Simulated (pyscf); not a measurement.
# Hydrogen abstraction: O atom (O) [triplet] + orthosilicic acid (HO–Si(OH)(OH)–OH) → hydroxyl (OH•) + •O–Si(OH)(OH)–OH

Gas phase, triplet surface, charge 0. Bonds broken: O2–H7. Bonds formed: O1–H7. Single points on ωB97X-D3(BJ)/def2-SVP structures (PySCF, gas phase).

Transition state (Å):

```xyz
10

O      1.0333    -0.2601     1.8669
O     -0.9794     0.3844     1.3142
Si    -0.8283     0.1188    -0.3576
O     -2.3611     0.2106    -0.9402
O     -0.1750    -1.3571    -0.6460
O      0.0966     1.2873    -1.0471
H      0.0456     0.2030     2.0052
H     -2.9667    -0.4980    -0.7003
H      0.6583    -1.5237    -0.1903
H     -0.2287     2.1916    -0.9965
```

One imaginary mode, 1355i cm⁻¹; descent along it reached the two sides named, in the forms told below.

```json
[
 {"bond": "O2–H7", "change": "breaks", "reactant side (Å)": "0.968", "saddle": "1.249", "product side": "1.975"},
 {"bond": "O1–H7", "change": "forms", "reactant side (Å)": "2.105", "saddle": "1.100", "product side": "0.988"}
]
```

Electronic energies relative to the separated reactants (kJ/mol):

| level | barrier | reaction energy | reverse barrier |
|---|---|---|---|
| ωB97X-D3(BJ)/def2-TZVP | 72.8 | +81.1 | -8.3 |
| PBE/def2-TZVP | -2.9 | +56.2 | -59.2 |
| r²SCAN/def2-TZVP | 24.6 | +62.0 | -37.4 |
| B3LYP-D3(BJ)/def2-TZVP | 46.3 | +70.7 | -24.4 |
| PBE0-D3(BJ)/def2-TZVP | 56.1 | +78.3 | -22.2 |
| M06-2X/def2-TZVP | 83.8 | +91.5 | -7.7 |
| ωB97M-D3(BJ)/def2-TZVP | 77.2 | +85.3 | -8.0 |
| HF/def2-TZVP | 187.5 | +103.5 | 84.1 |

With ωB97M-D3(BJ)/def2-TZVP energies and thermal terms (ideal gas, 1 atm, RRHO with modes under 100 cm⁻¹ raised to 100, one conformer, R ln 2 for chiral ones without a mode under 150 cm⁻¹), in kJ/mol:

```json
[
 {"T (K)": "298", "ΔH‡": "61.5", "ΔG‡": "91.3", "ΔH": "+77.4", "ΔG": "+66.9"},
 {"T (K)": "600", "ΔH‡": "61.0", "ΔG‡": "121.7", "ΔH": "+76.7", "ΔG": "+56.5"},
 {"T (K)": "900", "ΔH‡": "61.0", "ΔG‡": "152.1", "ΔH": "+74.9", "ΔG": "+46.7"},
 {"T (K)": "1200", "ΔH‡": "61.1", "ΔG‡": "182.5", "ΔH": "+72.9", "ΔG": "+37.7"}
]
```

On the product side the descent ends in a complex, 32.8 kJ/mol under the separated species and 24.5 kJ/mol under the saddle at ωB97X-D3(BJ)/def2-TZVP. At PBE this geometry lies under the reactants; that is no barrier but a single point on another level's saddle. At ωB97X-D3(BJ)/def2-TZVP, B3LYP-D3(BJ), PBE0-D3(BJ), M06-2X, ωB97M-D3(BJ) the saddle lies under the separated products, which points to a path from their complex (located at ωB97X-D3(BJ) alone), and parting the products costs more than the saddle. At PBE, r²SCAN this geometry also lies under the separated products, but these are single points on another level's saddle, and without the complex's energy at these levels they don't tell whether a reverse barrier from it remains. OH• + •O–Si(OH)(OH)–OH also meet on a surface of lower spin, which isn't treated here. This is the saddle that the search found; another between the same sides may lie lower. The angle at the transferred H is 137°. Left out: orbital degeneracy and the spin-orbit lowering of OH, O.
